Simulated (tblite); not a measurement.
Species: C5H7S (doublet state).
Atom-mapped SMILES: `[CH2:1]/[CH:2]=[CH:3]\[C:4]([CH3:5])=[S:6]` (hydrogens: H7, H8 on C1; H9 on C2; H10 on C3; H11, H12, H13 on C5)
Bond orders are those of one Lewis drawing.

Computed with GFN2-xTB (tblite), gas phase: L-BFGS steps from a force-field or distance-geometry start until the largest atomic force falls under 0.01 eV/Å.

At the end of the run (lengths in Å): C3–C4 1.370, C2=C3 1.429, C1–C2 1.341, C4–C5 1.493, C4=S6 1.705, C1–H7 1.074, C1–H8 1.077, C3–C4–C5 125.2°, C1–C2–C3 128.6°, C3–C4–S6 118.1°, C2–C3–C4 129.4°, C1–C2–C3–C4 20°, C2–C3–C4–C5 2°, H10–C3–C4–C5 -175°, H11–C5–C4–C3 -82°.

**Question.** These geometries were met on the way; a selection of coordinates is given. Order them by energy above the end point, lowest first.
A. C3–C4 1.394, C2=C3 1.408, C1–C2 1.345, C4–C5 1.483, C4=S6 1.672, C1–H7 1.068, C1–H8 1.071, C3–C4–C5 122.8°, C1–C2–C3 127.9°, C3–C4–S6 118.3°, C2–C3–C4 127.2°, C1–C2–C3–C4 12°, C2–C3–C4–C5 38°, H10–C3–C4–C5 -143°, H11–C5–C4–C3 -106°
B. C3–C4 1.372, C2=C3 1.434, C1–C2 1.337, C4–C5 1.502, C4=S6 1.704, C1–H7 1.074, C1–H8 1.077, C3–C4–C5 125.7°, C1–C2–C3 123.6°, C3–C4–S6 116.5°, C2–C3–C4 128.7°, C1–C2–C3–C4 29°, C2–C3–C4–C5 17°, H10–C3–C4–C5 -169°, H11–C5–C4–C3 -99°
C. C3–C4 1.498, C2=C3 1.320, C1–C2 1.447, C4–C5 1.530, C4=S6 1.681, C1–H7 1.083, C1–H8 1.084, C3–C4–C5 118.5°, C1–C2–C3 128.4°, C3–C4–S6 122.5°, C2–C3–C4 127.8°, C1–C2–C3–C4 3°, C2–C3–C4–C5 45°, H10–C3–C4–C5 -137°, H11–C5–C4–C3 -108°
D. C3–C4 1.380, C2=C3 1.423, C1–C2 1.347, C4–C5 1.494, C4=S6 1.696, C1–H7 1.079, C1–H8 1.076, C3–C4–C5 124.2°, C1–C2–C3 126.1°, C3–C4–S6 115.8°, C2–C3–C4 127.0°, C1–C2–C3–C4 15°, C2–C3–C4–C5 34°, H10–C3–C4–C5 -158°, H11–C5–C4–C3 -105°
E. C3–C4 1.429, C2=C3 1.457, C1–C2 1.348, C4–C5 1.521, C4=S6 1.674, C1–H7 1.095, C1–H8 1.096, C3–C4–C5 120.6°, C1–C2–C3 127.0°, C3–C4–S6 121.2°, C2–C3–C4 125.9°, C1–C2–C3–C4 4°, C2–C3–C4–C5 45°, H10–C3–C4–C5 -136°, H11–C5–C4–C3 -109°

**Answer.** B (0.087 eV), D (0.151 eV), A (0.266 eV), E (0.429 eV), C (0.790 eV).

```tsv
step	E above end (eV)	rms distance from the end, all atoms (Å)	largest force (eV/Å)	rms shift of all bonds from the end (Å)
17	0.087	0.239	0.254	0.004
11	0.151	0.296	0.389	0.006
5	0.266	0.343	0.474	0.014
1	0.429	0.364	1.566	0.024
0	0.790	0.368	5.308	0.059
```

Rows stand in the order of the answer.

Timing: the GFN2-xTB geometry optimisation behind this (13 atoms in its input) needed 0.4 s of wall time on one thread of Arm Neoverse V2, with a peak memory of 0.18 GiB. The host was shared, so the time is rough.
